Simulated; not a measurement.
This script for a ladder of basis sets of CH4BF, SMILES CBF with the program, Python API holds a mistake.

`run_basis.py`
```python
import dft as az

GEOMETRY = """
C    -0.54560    0.31940   -0.14000
B     0.70860   -0.44320    0.24870
F     1.37840   -1.22260   -0.75600
H    -1.28920   -0.33140   -0.52970
H    -0.34530    1.08990   -0.96520
H    -0.98870    0.91830    0.73340
H    -0.54560    0.31940   -0.14000
"""

molecule = az.Crystal.molecule()
for line in GEOMETRY.strip().splitlines():
    symbol, *xyz = line.split()
    molecule = molecule.atom(symbol, [float(v) for v in xyz])

job = molecule.calculation().correlation("mp2")

energies = {}
for basis in ["cc-pVDZ", "cc-pVTZ"]:
    r = job.basis(gaussian=basis).run(threads=1, pin="off").report
    size = r["n_frozen"] + r["n_occupied"][0] + r["n_virtual"][0]
    energies[basis] = (r["reference_energy_ev"] / 27.211386246, r["free_energy_ev"] / 27.211386246)
    print(f"{basis:14s} {size:4d} orbitals  reference {energies[basis][0]:14.6f} Ha  total {energies[basis][1]:14.6f} Ha")

small, large = (energies[b][1] - energies[b][0] for b in ("cc-pVDZ", "cc-pVTZ"))
limit = (3 ** 3 * large - 2 ** 3 * small) / (3 ** 3 - 2 ** 3)
print(f"correlation energy: {small:.6f} and {large:.6f} Ha, extrapolated {limit:.6f} Ha")
print(f"share caught by the larger set: {100 * large / limit:.1f} %")
```

```console
$ python run_basis.py
Traceback (most recent call last):
  File "run_basis.py", line 22, in <module>
    r = job.basis(gaussian=basis).run(threads=1, pin="off").report
        ~~~~~~~~~~~~~~~~~~~~~~~~~~~~~^^^^^^^^^^^^^^^^^^^^^^
  ...
dft.GaussianBasisError: two nuclei lie on one point
```
(Library frames cut from the traceback.)

Why does it end like this?

The change:

```diff
--- before
+++ after
@@ -9,3 +9,3 @@
 H    -0.98870    0.91830    0.73340
-H    -0.54560    0.31940   -0.14000
+H     1.14300   -0.39830    1.36310
 """
```

With that change:

`python run_basis.py` gives:
```text
cc-pVDZ          62 orbitals  reference    -164.370889 Ha  total    -164.790354 Ha
cc-pVTZ         146 orbitals  reference    -164.425320 Ha  total    -164.960246 Ha
correlation energy: -0.419465 and -0.534926 Ha, extrapolated -0.583541 Ha
share caught by the larger set: 91.7 %
```

What to keep in mind:
- The drop along the ladder measures the basis error, and is no property of the molecule.
- The geometry is a force-field or estimated start, not a minimum of this method, and the last set is no limit. Much of the fall in a total is atomic energy, which cancels in bond and reaction energies.
- Inner cores stay frozen, so this is valence correlation.
- An extrapolation from small basis sets is rough.
- Timing: 2.1 s on 1 thread of Arm Neoverse V2 (shared host), peak memory 0.25 GiB.
